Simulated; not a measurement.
in.yaml

```yaml
crystal:
  periodic: [false, false, false]
  atoms:
    - {symbol: Al, position_ang: [0.057108, -0.106880, 0.613476]}
    - {symbol: N, position_ang: [-0.107767, 0.113682, -1.282098]}
    - {symbol: H, position_ang: [-0.031146, 1.281306, 1.394369]}
basis:
  gaussian: {orbitals: def2-SVPD}
magnetization: {spin_polarized: false, initial_magnetization: 3}
correlation: {active_space: {ras: {orbitals: [3, 3, 40], electrons: 9, max_holes: 2, max_particles: 2}, fixed_orbitals: true}}
accuracy: high
```

```sh
$ dft run in.yaml --threads 1 --pin off --events-out ev --progress --plain --max-ram 2393MiB
```

Output:

```
991 factors; integrals over basis functions are off by at most 3.4e-9 eV
mean field evaluation 1: about -8073.2083 eV, gradient 9.5e0 eV
mean field evaluation 2: about -8073.2275 eV, gradient 9.5e0 eV
mean field evaluation 4: about -8074.2474 eV, gradient 1.6e0 eV
mean field evaluation 8: about -8074.2812 eV, gradient 3.1e-1 eV
mean field evaluation 16: about -8074.2899 eV, gradient 9.3e-7 eV
mean field evaluation 32: about -8073.1978 eV, gradient 8.9e-1 eV
mean field evaluation 64: about -8073.0936 eV, gradient 1.2e-1 eV
mean field -8074.28991285 eV, -296.7246813470 hartree, gradient 2.5e-8 eV, S^2 3.750000; 8 other end points of the search recorded, 0 dependent functions left out
reference -8074.28991285 eV, -296.7246813470 hartree; 12, 9 occupied and 40, 43 virtual orbitals, 991 factors
state -8079.07949949 eV, -296.9006954096 hartree
Total energy: -8079.07949949 eV, -296.9006954096 hartree
```

Ran on 1 thread of Arm Neoverse V1, shared host: 7.5 s wall, 0.15 GiB peak host memory.
